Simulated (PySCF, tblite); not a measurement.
# C2H4O2: protonation, NMR shifts, electronic excitations, part 3 of 3

tblite 0.8.0 and PySCF 2.14.0. Atoms count from 0. The steps go on from the part before.

## 17. NMR shifts (C₂H₅O₂+): GIAO PBE0/pcSseg-1

The job: settings as JSON, then the geometry in Å.

```
{"job": {"kind": "nmr", "xc": "PBE0", "basis": "pcSseg-1", "pop": false}, "charge": 1, "multiplicity": 1}
C     -0.832182    -0.214702    -0.429793
C      0.480127     0.063765     0.169761
O      1.374368     0.808452    -0.361334
O      0.773573    -0.488039     1.275483
H     -1.546111    -0.516020     0.347259
H     -1.209273     0.646824    -0.998239
H     -0.709521    -1.065287    -1.126122
H      1.675527    -0.278085     1.593199
H      1.115869     1.217115    -1.206831
```

Method: GIAO PBE0/pcSseg-1 NMR shielding, non-relativistic, gas phase.

Log:

```text
coarse grid: 7448 points
cycle   1  E = -228.9828193412  dE =  9.969e-01  |g| = 7.355e-01  |ddm| = 2.467e+00
cycle   2  E = -228.8808976437  dE =  1.019e-01  |g| = 1.079e+00  |ddm| = 8.855e-01
cycle   3  E = -229.0818038082  dE = -2.009e-01  |g| = 7.992e-02  |ddm| = 5.183e-01
cycle   4  E = -229.0828402037  dE = -1.036e-03  |g| = 3.808e-02  |ddm| = 6.692e-02
cycle   5  E = -229.0831092080  dE = -2.690e-04  |g| = 1.149e-02  |ddm| = 2.548e-02
cycle   6  E = -229.0831295846  dE = -2.038e-05  |g| = 4.244e-03  |ddm| = 8.309e-03
cycle   7  E = -229.0831330038  dE = -3.419e-06  |g| = 3.748e-04  |ddm| = 2.366e-03
final grid: 71696 points
cycle   8  E = -229.1246646397  dE = -1.401e-05  |g| = 9.052e-03  |ddm| = 1.410e-02
cycle   9  E = -229.1246478716  dE =  1.677e-05  |g| = 1.324e-02  |ddm| = 1.116e-02
cycle  10  E = -229.1246796204  dE = -3.175e-05  |g| = 6.746e-04  |ddm| = 6.577e-03
cycle  11  E = -229.1246797100  dE = -8.966e-08  |g| = 1.016e-04  |ddm| = 4.146e-04
cycle  12  E = -229.1246797125  dE = -2.494e-09  |g| = 2.131e-05  |ddm| = 8.635e-05
cycle  13  E = -229.1246797126  dE = -8.896e-11  |g| = 6.725e-06  |ddm| = 1.826e-05
converged SCF energy = -229.1246797126

GIAO shielding tensors (ppm)
atom      isotropic    diamagn.    paramagn.     s11        s22        s33       span
  0 C      162.697     251.193     -88.496    145.375    151.346    191.370     45.995
  1 C      -16.062     252.560    -268.622   -100.830    -36.436     89.079    189.909
  2 O       79.943     390.222    -310.279   -120.577    150.064    210.342    330.919
  3 O       91.510     389.457    -297.948    -69.726    115.192    229.064    298.790
  4 H       27.703      27.192       0.511     23.418     26.018     33.673     10.255
  5 H       28.463      28.178       0.285     24.506     26.819     34.064      9.558
  6 H       27.753      26.526       1.227     24.661     24.845     33.752      9.091
  7 H       22.198      27.705      -5.508     17.901     19.230     29.461     11.560
  8 H       22.066      29.665      -7.598     17.978     20.453     27.768      9.791
```

It took 2.8 s on 1 thread of Arm Neoverse V2, shared host; peak memory 0.46 GiB.

Shifts follow as δ = σ(reference) − σ, with reference shieldings (ppm) from runs at the same level and on the same kind of geometry: 1H TMS 31.27, 13C TMS 184.4, 17O H2O 334.6. The references are single molecules in the gas phase, so shifts against H2O, NH3, PH3, H3PO4 or CFCl3 are not on the usual liquid scales and can be off by tens of ppm. Atoms listed in one row are averaged.

```csv
atoms,environment,σ (ppm),δ (ppm)
C1,"carbon bonded to C, 2 O",-16.1,200.5
C0,"carbon bonded to C, 3 H",162.7,21.7
"H7, H8",hydrogen on an oxygen bonded to C,22.13,9.14
"H4, H5, H6",hydrogen on a carbon bonded to C,27.97,3.29
"O2, O3","oxygen bonded to C, H",85.7,248.8
```

## 18. Electronic excitations (C2H5O2+): TDDFT CAM-B3LYP/def2-SVPD

Settings changed since step 17:

```diff
@@ -1,2 +1,2 @@
-{"job": {"kind": "nmr", "xc": "PBE0", "basis": "pcSseg-1", "pop": false}, "charge": 1, "multiplicity": 1}
+{"job": {"kind": "uv", "xc": "CAM-B3LYP", "basis": "def2-SVPD", "nstates": 6, "ntriplets": 0}, "charge": 1, "multiplicity": 1}
 C     -0.832182    -0.214702    -0.429793
```

Method: TDDFT CAM-B3LYP/def2-SVPD, vertical, gas phase, core orbitals frozen in the response.

Log:

```text
coarse grid: 7448 points
cycle   1  E = -228.9901663782  dE =  1.048e+00  |g| = 7.499e-01  |ddm| = 3.808e+00
cycle   2  E = -228.9570521636  dE =  3.311e-02  |g| = 9.173e-01  |ddm| = 1.577e+00
cycle   3  E = -229.1042698029  dE = -1.472e-01  |g| = 6.343e-02  |ddm| = 9.594e-01
cycle   4  E = -229.1049338480  dE = -6.640e-04  |g| = 2.547e-02  |ddm| = 9.693e-02
cycle   5  E = -229.1050579243  dE = -1.241e-04  |g| = 7.822e-03  |ddm| = 3.617e-02
cycle   6  E = -229.1050677385  dE = -9.814e-06  |g| = 3.558e-03  |ddm| = 9.166e-03
cycle   7  E = -229.1050700686  dE = -2.330e-06  |g| = 5.208e-04  |ddm| = 3.607e-03
final grid: 71696 points
cycle   8  E = -229.1540327621  dE = -2.082e-05  |g| = 2.218e-03  |ddm| = 4.158e-02
cycle   9  E = -229.1540332704  dE = -5.083e-07  |g| = 1.785e-03  |ddm| = 6.805e-03
cycle  10  E = -229.1540340009  dE = -7.305e-07  |g| = 3.096e-04  |ddm| = 2.463e-03
cycle  11  E = -229.1540340134  dE = -1.249e-08  |g| = 1.830e-04  |ddm| = 3.655e-04
cycle  12  E = -229.1540340197  dE = -6.357e-09  |g| = 1.900e-05  |ddm| = 1.805e-04
cycle  13  E = -229.1540340198  dE = -7.896e-11  |g| = 1.071e-05  |ddm| = 2.682e-05
converged SCF energy = -229.1540340198

Static polarisability (au): isotropic 29.951, principal 22.709 32.540 34.603

Singlet excitations
state   eV       nm        f      main configurations
  1   8.0968    153.1   0.00079   H-1->L 0.59, H-3->L 0.15, H-2->L 0.12
  2   8.5775    144.5   0.00896   H-3->L 0.77, H-1->L 0.11
  3   8.9672    138.3   0.18924   H->L 0.81, H-1->L 0.11
  4   8.9911    137.9   0.18494   H-2->L 0.82, H-1->L 0.12
  5   9.2424    134.1   0.00564   H-4->L 0.91
  6  10.6312    116.6   0.00053   H->L+1 0.65, H-1->L+1 0.14, H-2->L+1 0.14
```

It took 5.6 s on 1 thread of Arm Neoverse V2, shared host; peak memory 0.54 GiB.

Frontier orbitals and where they lie:

```csv
orbital,eV,atoms
HOMO−3,-19.42,"C0 27 %, O3 22 %, C1 17 %"
HOMO−2,-18.87,"C0 40 %, H6 19 %, O2 18 %"
HOMO−1,-18.80,"C0 33 %, O2 26 %, H4 18 %"
HOMO,-18.68,"O3 46 %, O2 27 %, C0 9 %"
LUMO,-6.22,"C1 45 %, O3 19 %, O2 18 %"
LUMO+1,-4.27,"O2 25 %, H8 20 %, C1 17 %"
LUMO+2,-3.29,"O3 29 %, O2 26 %, H7 25 %"
```

With each of the 6 states as a Gaussian band of 0.4 eV half-width at 1/e, the curve within the window shown has maxima at 138 nm (ε 15,000) L/(mol cm). Beyond the last state computed it falls off for lack of states. The curve at chosen wavelengths:

```tsv
nm	ε (L/mol/cm)
113	12
115	20
117	21
119	15
121	9
123	19
125	108
127	500
129	1705
131	4345
133	8435
135	12730
137	15237
140	13487
142	9857
144	6127
146	3316
148	1606
150	721
152	314
154	141
156	67
158	35
160	19
162	10
164	5
```

Further results of this job:

```
           property  computed
polarisability (Å³)      4.44
 HOMO–LUMO gap (eV)     12.46
      −ε(HOMO) (eV)     18.68
```

## 19. Spectra of the species

The job: settings as JSON, then the geometry in Å.

```
{"job": {"kind": "pa", "geom": {"xc": "PBE0", "basis": "def2-SVP", "d3": "d3bj", "grid": 1}, "hess": 1, "level": {"xc": "wB97X", "basis": "def2-TZVP", "d3": "d3bj", "solvents": ["methanol"]}, "spectra": true}, "charge": 0, "multiplicity": 1}
C     -0.821390    -0.129540    -0.484178
C      0.436512     0.348792     0.175910
O      0.855427     1.475099     0.159176
O      1.071504    -0.646351     0.815319
H     -1.507823    -0.535423     0.273426
H     -1.296358     0.701022    -1.017018
H     -0.589414    -0.946645    -1.182337
H      1.863422    -0.250758     1.210999
```

Log:

```text
nmr CC(=O)O +0: GIAO PBE0/pcSseg-1 NMR shielding, non-relativistic, gas phase
uv CC(=O)O +0: TDDFT CAM-B3LYP/def2-SVPD, vertical, gas phase, core orbitals frozen in the response
nmr CC(O)=[OH+] +1: GIAO PBE0/pcSseg-1 NMR shielding, non-relativistic, gas phase
uv CC(O)=[OH+] +1: TDDFT CAM-B3LYP/def2-SVPD, vertical, gas phase, core orbitals frozen in the response
```

Run time: 16 s. Hardware: 1 thread of Arm Neoverse V2, shared host; peak memory 0.54 GiB.

This step only lists the spectra that were run on the species above.

## 20. Single point (C2H4O2): M06-2X/def2-SVP

Geometry: PBE0-D3(BJ)/def2-SVP.

The job: settings as JSON, then the geometry in Å.

```
{"job": {"kind": "sp", "xc": "M06-2X", "basis": "def2-SVP", "grid": 0}, "charge": 0, "multiplicity": 1}
C     -0.821390    -0.129540    -0.484178
C      0.436512     0.348792     0.175910
O      0.855427     1.475099     0.159176
O      1.071504    -0.646351     0.815319
H     -1.507823    -0.535423     0.273426
H     -1.296358     0.701022    -1.017018
H     -0.589414    -0.946645    -1.182337
H      1.863422    -0.250758     1.210999
```

Log:

```text
final grid: 6824 points
cycle   1  E = -228.6672624844  dE =  6.838e-01  |g| = 8.985e-01  |ddm| = 2.805e+00
cycle   2  E = -228.5273539749  dE =  1.399e-01  |g| = 1.281e+00  |ddm| = 1.853e+00
cycle   3  E = -228.8207745820  dE = -2.934e-01  |g| = 1.640e-01  |ddm| = 1.155e+00
cycle   4  E = -228.8250572351  dE = -4.283e-03  |g| = 6.200e-02  |ddm| = 1.504e-01
cycle   5  E = -228.8257075035  dE = -6.503e-04  |g| = 1.034e-02  |ddm| = 4.578e-02
cycle   6  E = -228.8257308006  dE = -2.330e-05  |g| = 2.527e-03  |ddm| = 1.144e-02
cycle   7  E = -228.8257325660  dE = -1.765e-06  |g| = 3.752e-04  |ddm| = 3.014e-03
cycle   8  E = -228.8257326132  dE = -4.722e-08  |g| = 8.742e-05  |ddm| = 7.001e-04
cycle   9  E = -228.8257326161  dE = -2.883e-09  |g| = 3.401e-05  |ddm| = 1.607e-04
converged SCF energy = -228.8257326161
```

Run time: 0.4 s. Hardware: 1 thread of Arm Neoverse V2, shared host.

It converged, yet the result is unsound: grid level 0 is too coarse.

## 21. Single point (C₂H₅O₂+): M06-2X/def2-SVP

Geometry: PBE0-D3(BJ)/def2-SVP.

The job: settings as JSON, then the geometry in Å.

```
{"job": {"kind": "sp", "xc": "M06-2X", "basis": "def2-SVP", "grid": 0}, "charge": 1, "multiplicity": 1}
C     -0.832182    -0.214702    -0.429793
C      0.480127     0.063765     0.169761
O      1.374368     0.808452    -0.361334
O      0.773573    -0.488039     1.275483
H     -1.546111    -0.516020     0.347259
H     -1.209273     0.646824    -0.998239
H     -0.709521    -1.065287    -1.126122
H      1.675527    -0.278085     1.593199
H      1.115869     1.217115    -1.206831
```

Log:

```text
final grid: 7448 points
cycle   1  E = -229.0299371513  dE =  1.103e+00  |g| = 7.345e-01  |ddm| = 2.875e+00
cycle   2  E = -229.0101152649  dE =  1.982e-02  |g| = 8.553e-01  |ddm| = 1.116e+00
cycle   3  E = -229.1396594186  dE = -1.295e-01  |g| = 6.871e-02  |ddm| = 5.811e-01
cycle   4  E = -229.1404523429  dE = -7.929e-04  |g| = 2.665e-02  |ddm| = 6.128e-02
cycle   5  E = -229.1405854898  dE = -1.331e-04  |g| = 8.947e-03  |ddm| = 2.548e-02
cycle   6  E = -229.1405978794  dE = -1.239e-05  |g| = 4.281e-03  |ddm| = 8.660e-03
cycle   7  E = -229.1406012513  dE = -3.372e-06  |g| = 5.479e-04  |ddm| = 3.055e-03
cycle   8  E = -229.1406013438  dE = -9.250e-08  |g| = 9.125e-05  |ddm| = 7.433e-04
cycle   9  E = -229.1406013477  dE = -3.898e-09  |g| = 2.546e-05  |ddm| = 1.762e-04
converged SCF energy = -229.1406013477
```

Run time: 0.47 s. Hardware: 1 thread of Arm Neoverse V2, shared host.

A normal end doesn't make this result sound: grid level 0 is too coarse.

## 22. Protonation: M06-2X/def2-SVP

This step combines the energies above: geometries from PBE0-D3(BJ)/def2-SVP, zero-point and thermal terms from PBE0-D3(BJ)/def2-SVP.

The job: settings as JSON, then the geometry in Å.

```
{"job": {"kind": "pa", "geom": {"xc": "PBE0", "basis": "def2-SVP", "d3": "d3bj", "grid": 1}, "hess": 1, "level": {"xc": "M06-2X", "basis": "def2-SVP", "grid": 0}}, "charge": 0, "multiplicity": 1}
C     -0.821390    -0.129540    -0.484178
C      0.436512     0.348792     0.175910
O      0.855427     1.475099     0.159176
O      1.071504    -0.646351     0.815319
H     -1.507823    -0.535423     0.273426
H     -1.296358     0.701022    -1.017018
H     -0.589414    -0.946645    -1.182337
H      1.863422    -0.250758     1.210999
```

Output (the driver's rows laid out field by field):

```text
protonation site by site, M06-2X/def2-SVP // PBE0-D3(BJ)/def2-SVP

row 1
  formula                 C2H5O2
  charge                  1
  multiplicity            1
  smiles                  CC(O)=[OH+]
  kept                    yes
  pieces                  1
  point_group             C1
  atom                    2
  element                 O
  electronic              826.69
  enthalpy                799.86
  free_energy             768.29
  share_gas               1.0
```

Wall time 0.92 s (1 thread of Arm Neoverse V2, shared host).

What is wrong: the input is at fault (the grid is far too coarse), so its values are no properties of the molecule.

## 23. Outcome

This closing draws on all 3 parts.

```
                                                              quantity                               value
                             strongest single infrared mode (GFN2-xTB)               1799 cm⁻¹, 502 km/mol
                                          zero-point energy (GFN2-xTB)                       37.4 kcal/mol
                                                           point group                                  Cs
                                  rotational constants (main isotopes)               11.48, 9.52, 5.38 GHz
                                 surface potential, least and greatest                  -1.62 V and 2.58 V
                    proton affinity (−ΔH), O2 (wB97X-D3(BJ)/def2-TZVP)                        800.8 kJ/mol
                                13C shifts against TMS (PBE0/pcSseg-1)                     173.3, 20.1 ppm
1H shifts against TMS (PBE0/pcSseg-1, means over atoms taken as alike)                      5.54, 1.99 ppm
                                17O shifts against H2O (PBE0/pcSseg-1)                    454.0, 215.1 ppm
                                  lowest singlet (CAM-B3LYP/def2-SVPD)         5.93 eV (209 nm), f = 0.000
                              brightest single state of those computed         state 5, 8.99 eV, f = 0.116
                                                                  runs  0 failed, 3 ended on unsound input
```

**Reading.** The lowest mode is imaginary (35i cm⁻¹), so the xTB geometry is not a minimum. The strongest single mode, at 1799 cm⁻¹, moves mainly C1 and O2. GFN2-xTB is a fitted tight-binding method: band positions and strengths are rough. Its intensities can rank the bands wrongly. The optimisation took 12 steps and gained 0.037 eV; among the close pairs (by a distance rule), C0–H6 changed most, from 1.085 to 1.099 Å (PBE0/def2-SVP). The proton affinity (−ΔH) at O2 is 800.8 kJ/mol at wB97X-D3(BJ)/def2-TZVP; zero-point and thermal terms move it by -26.8 kJ/mol from the electronic value. The most deshielded carbon is C1 (carboxylic acid carbon), at 173.3 ppm: it is a carbonyl in resonance with an O or N lone pair, the region of acids, esters and amides. At PBE0/pcSseg-1: The largest span, 612 ppm, is at O2, where the paramagnetic term is -521 ppm. The lowest singlet, at 5.93 eV, is HOMO→LUMO+1 0.96 and is dark; of the 6 states computed, the strongest absorption comes from state 5 at 8.99 eV.
